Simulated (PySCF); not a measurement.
Compound: carbamyl fluoride, CH2FNO.
SMILES: `NC(=O)F`

Linear response at PBE0/def2-SVPD (PySCF, frozen core in the response, non-relativistic). Geometry: PBE0-D3(BJ)/def2-SVP; no solvent, vibrations or thermal averaging.

Static isotropic polarisability: 26.20 au (3.88 Å³), principal values 18.9, 26.9, 32.8 au.

Q: What is the polarisability at 1064 nm and at the sodium D line?

A: 26.37 au at 1064 nm (+0.6 %), 26.76 au at 589.3 nm (+2.1 %). The rise at 589.3 nm is 3.34 times that at 1064 nm; a pure ω² law gives 3.26. The lowest singlet lies at 171 nm, shorter than both wavelengths.

Q: What is the isotropic C6 coefficient between two such molecules, C6 = (3/π)∫α(iω)² dω?

A: 346.8 au (Eh·bohr⁶) by a ten-point quadrature over imaginary frequencies, which is 207 eV·Å⁶ or 20 J·nm⁶/mol.

Q: Which effective excitation energy ω̄ makes London's formula C6 = (3/4)α²ω̄ exact here?

A: ω̄ = 4·C6/(3α²) = 0.674 Eh = 18.3 eV. A one-pole form α(ω) = α/(1 − ω²/ω̄²) fitted to the 1064 nm value gives 14.7 eV. London's choice of the ionisation energy (11.42 eV, ΔSCF at the same level) gives C6 = 216 au, 38 % too low.

Q: The lowest 10 singlets have (eV, f): 7.26, 0.000; 7.67, 0.012; 8.15, 0.019; 8.55, 0.270; 9.12, 0.002; 9.28, 0.005; 9.69, 0.032; 9.83, 0.026; 10.24, 0.012; 10.58, 0.005. What share of the static polarisability do they carry in the sum over states α = Σ f/ω²?

A: 3.73 au, 14.2 % of α; the largest term, 2.73 au, is that of the state at 8.55 eV. Their oscillator strengths add up to 0.38. Higher states carry the rest.

Q: What n − 1 at the D line would an ideal gas of it have at 273.15 K and 1 atm (2.6868 × 10¹⁹ cm⁻³), by n − 1 = 2π·N·α′?

A: 6.69 × 10⁻⁴, a formal value whether or not that pressure can be reached.

Q: How anisotropic is the static polarisability, by Δα² = ½[(α1 − α2)² + (α2 − α3)² + (α3 − α1)²]?

A: Δα = 12.1 au, or 0.46 of the isotropic value.

Q: How many electrons N does the Slater–Kirkwood formula C6 = (3/4)·√N·α^(3/2) need to give this C6?

A: N = (4·C6/3)²/α³ = 11.9; the species has 32 electrons in all.

Q: What does −C6/R⁶ come to at R = 12 Å between centres?

A: -6.7 J/mol. This is the leading, orientation-averaged term; C8 and higher terms are left out.

Q: What three-body coefficient follows from the one-pole estimate C9 = (3/4)·α·C6?

A: 6810 au. This is an estimate from the two numbers above, not a computed integral.

Conformer computed: `[NH2:1][C:2](=[O:3])[F:4]`: H–N1–C2–O3 0°, H–N1–C2–O3 180°.

Timing: the TDDFT PBE0/def2-SVPD run behind this (6 atoms in its input) took 13 s (wall time) on one thread of Arm Neoverse V1, with a peak memory of 0.45 GiB. The host was shared with other jobs, which can slow a run.
